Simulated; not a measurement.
Spin states of acetonitrile, started from a rough parent molecule geometry. Each multiplicity (1, 3) was relaxed separately from this start (or a copy with other small noise):

```xyz
6

C     -0.4706    -0.0230    -0.0336
C      0.9448    -0.0184     0.0436
N      2.0757    -0.0134     0.0692
H     -0.8235    -0.7379    -0.6898
H     -0.8953    -0.1763     0.9562
H     -0.8311     0.9691    -0.3455
```

Charge 0. Energies are electronic, without zero-point terms. Runs at multiplicity 5 are not shown (unconverged, doubtful or too high), so this orders the listed states alone. The multiplicity alone is fixed; the spatial state is the one that the search reached.

Question: What spin state does PBE0/def2-TZVP (unrestricted) prefer here?

Answer: Singlet < triplet. The singlet lies lowest; the triplet follows 103.3 kcal/mol above it.

```tsv
state	ΔE (kcal/mol)	<S²>	point group	bonding	Hessian
singlet	0.0	0.00	C3v	same bonds	minimum
triplet	103.3	2.00	Cs	same bonds	minimum
```

- singlet: Bonds (Å): C1–C2 1.449, C1–H4 1.091, C1–H5 1.091, C1–H6 1.091, C2–N3 1.149; angles (°): C2–C1–H4 110.1, C2–C1–H5 110.1, C2–C1–H6 110.1, H4–C1–H5 108.8, H4–C1–H6 108.8, H5–C1–H6 108.8, C1–C2–N3 180.0.
- triplet: Distances (Å): C1–C2 1.469, C1–H4 1.093, C1–H5 1.093, C1–H6 1.102, C2–N3 1.280; angles (°): C2–C1–H4 110.9, C2–C1–H5 110.9, C2–C1–H6 108.2, H4–C1–H5 109.5, H4–C1–H6 108.7, H5–C1–H6 108.7, C1–C2–N3 123.4.
